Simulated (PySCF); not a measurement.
Consider N,N-dimethylformamide, `CN(C)C=O` (C3H7NO). Numbering: `[CH3:1][N:2]([CH3:3])[CH:4]=[O:5]`

Level of theory: ωB97X-D3(BJ)/ma-def2-TZVP single points in PySCF, grid level 2; every species was optimised with PBE0-D3(BJ)/ma-def2-SVP. Thermal corrections: PBE0-D3(BJ)/ma-def2-SVP frequencies, unscaled, ideal gas at 298.15 K and 1 bar, quasi-RRHO entropy.

What are the vertical and the adiabatic ionisation energy for forming the radical cation?

9.39 eV vertical and 9.14 eV adiabatic, the latter with zero-point energy.

Where does the unpaired spin of the relaxed radical cation sit?

N2 (amide nitrogen) 0.74, O5 (amide oxygen) 0.24, C4 (carbonyl-type carbon) -0.14 (intrinsic atomic orbital populations).

What oxidation potential follows in acetonitrile (IEF-PCM), given that Fc+/Fc comes at 4.54 V absolute with this functional and basis?

In the gas phase ΔG of oxidation is 9.105 eV, and solvation is -30.4 kJ/mol for the parent and -266.3 kJ/mol for the product, so the absolute potential is 6.66 V, or 2.12 V against Fc+/Fc. Fc+/Fc in acetonitrile, 4.54 V, is ωB97X-D3(BJ)/ma-def2-TZVP on PBE0-D3(BJ)/def2-SVP structures with GFN2-xTB thermal terms. Benchmark calculations put it near 5.0 V in acetonitrile and DMSO, so it is about 0.5 V low, and the value against it can read up to that much too high. The solvent is electrostatics only, on gas-phase structures; the absolute scale refers to an electron at rest in vacuum.

How far is −ε(HOMO) from the vertical value by ΔSCF?

−ε(HOMO) = 9.55 eV, which is 0.15 eV above the ΔSCF value.

Differences come from unrounded values, so a last digit can differ from that of the printed terms.

Time and hardware: the PySCF run behind this (12 atoms in its input) took 32 min (wall time) on one thread of Arm Neoverse V1, with a peak memory of 0.81 GiB. The host was shared with other jobs.
